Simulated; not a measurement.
in.yaml

```yaml
crystal:
  periodic: [false, false, false]
  atoms:
    - {symbol: Al, position_ang: [0.000000, 0.000000, 1.572500]}
    - {symbol: Al, position_ang: [0.000000, 0.000000, -1.572500]}
    - {symbol: H, position_ang: [0.000000, 0.000000, 3.147043]}
    - {symbol: H, position_ang: [0.000000, 0.000000, -3.147043]}
basis:
  gaussian: {orbitals: 6-31G}
magnetization: {spin_polarized: false, initial_magnetization: 2}
correlation: {active_space: {ras: {orbitals: [3, 2, 15], electrons: 8, max_holes: 2, max_particles: 2}, fixed_orbitals: true}}
```

```sh
$ dft run in.yaml --threads 1 --pin off --events-out ev --progress --plain --max-ram 2393MiB
```

Output:

```
340 factors; integrals over basis functions are off by at most 1.4e-4 eV
mean field evaluation 1: about -13191.7550 eV, gradient 5.7e0 eV
mean field evaluation 2: about -13191.7573 eV, gradient 5.7e0 eV
mean field evaluation 4: about -13192.2310 eV, gradient 3.7e-1 eV
mean field evaluation 8: about -13192.2324 eV, gradient 6.6e-5 eV
mean field evaluation 16: about -13192.2985 eV, gradient 1.6e-1 eV
mean field evaluation 32: about -13192.2324 eV, gradient 4.8e-6 eV
mean field evaluation 64: about -13191.5620 eV, gradient 3.2e-1 eV
mean field evaluation 96: about -13191.5306 eV, gradient 4.2e-1 eV
mean field evaluation 128: about -13191.3634 eV, gradient 3.8e-5 eV
mean field -13192.29935092 eV, -484.8080590847 hartree, gradient 2.3e-6 eV, S^2 2.000000; 16 other end points of the search recorded, 0 dependent functions left out
reference -13192.29935092 eV, -484.8080590847 hartree; 15, 13 occupied and 15, 17 virtual orbitals, 340 factors
state -13194.48882394 eV, -484.8885207341 hartree
Total energy: -13194.48882394 eV, -484.8885207341 hartree
```

Natural occupations: 1.9698 1.9665 1.9209 1.0078 0.9728 0.0535 0.0279 0.0257 0.0161 0.0138 0.0063 0.0050 0.0042 0.0041 0.0030 0.0010 0.0009 0.0004 0.0003 0.0001.

Ran on 1 thread of Arm Neoverse N1, shared host: 2 s wall, 0.08 GiB peak host memory.
